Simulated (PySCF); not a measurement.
Structure problem from calculated spectra and properties.

Formula: C3H3F3.

* NMR, other nuclei: isotropic shieldings of nuclei other than C and H, by class: 255 (3 F) ppm [GIAO PBE0/pcSseg-1]
* 13C NMR: chemical shifts (computed TMS as zero) by class: 135.8 (1 C), 131.8 (1 C), 131.0 (1 C) ppm [GIAO PBE0/pcSseg-1]
* 1H NMR: chemical shifts (computed TMS as zero) by class: 6.35 (1 H), 6.15 (1 H), 6.00 (1 H) ppm [GIAO PBE0/pcSseg-1]
* Rotational structure: rotational constants A, B, C: 5.479, 2.940, 2.867 GHz [GFN2-xTB]
* Couplings: largest of the computed one-bond spin–spin couplings (means over like bonds): 19F–13C -338.0 (×3), 13C–1H +174.5, 13C–1H +169.0, 13C–1H +168.5, 13C–13C +84.4, 13C–13C +79.3 Hz [B3LYP/pcJ-1]
* Dipole: 2.51 D [PBE0/pcSseg-1]

The electronic properties come from PySCF, for the isolated species, density fitting. Levels stand in brackets. Geometry: GFN2-xTB; no solvent, vibrations or thermal averaging. NMR values are class means; diastereotopic atoms form classes of their own.

Question: What is the compound? Reason from the data.

Answer: Numbering: `[CH2:1]=[CH:2][C:3]([F:4])([F:5])[F:6]`. Its formula, C3H3F3, gives 1 degree of unsaturation: 0 rings and 1 π bond in the structure found. 3 carbons fall into 3 classes; from least to most shielded: alkene CH carbon [C2] (135.8 ppm), CF3 carbon [C3] (131.8 ppm), terminal =CH2 carbon [C1] (131.0 ppm). Hydrogen classes from least to most shielded: 1 H on a terminal =CH2 carbon, C1 (6.35 ppm), 1 H on an alkene CH carbon, C2 (6.15 ppm), 1 H on a terminal =CH2 carbon, C1 (6.00 ppm). The other shieldings belong to: 255 ppm, fluorine of a CF3 group [F4/F5/F6]. The couplings run between: -338.0 Hz, fluorine of a CF3 group [F4] and CF3 carbon [C3] (with 2 like pairs); +174.5 Hz, alkene CH carbon [C2] and its hydrogen; +169.0 Hz, terminal =CH2 carbon [C1] and its hydrogen; +168.5 Hz, terminal =CH2 carbon [C1] and its hydrogen; +84.4 Hz, terminal =CH2 carbon [C1] and alkene CH carbon [C2]; +79.3 Hz, alkene CH carbon [C2] and CF3 carbon [C3]. The optimised geometry has point group Cs and is an asymmetric top. Structure: `FC(F)(C=C)F`. Computed isomers that give other values at the same levels: `F/C=C/C(F)F` (13C chemical shifts (computed TMS as zero) by class: 165.4 (1 C), 118.2 (1 C), 113.9 (1 C) ppm); `F/C=C\C(F)F` (13C chemical shifts (computed TMS as zero) by class: 163.2 (1 C), 115.2 (1 C), 115.2 (1 C) ppm); `C=C(F)C(F)F` (13C chemical shifts (computed TMS as zero) by class: 173.9 (1 C), 117.6 (1 C), 103.0 (1 C) ppm). The assignments are read from this structure; whether some other isomer fits the data as well wasn't checked.

Conformer computed: `[CH2:1]=[CH:2][C:3]([F:4])([F:5])[F:6]`: C1–C2–C3–F4 0°.

Wall-clock times with 9 atoms in the input: PBE0/pcSseg-1 NMR shielding (4 runs), 5.1 to 45 s each; B3LYP/pcJ-1 indirect spin-spin coupling, 18 s. They ran on one thread of Arm Neoverse N1 or Intel Xeon at 2.5 GHz (where recorded). This isn't a like-for-like benchmark. Some hosts were shared, so the times are rough.
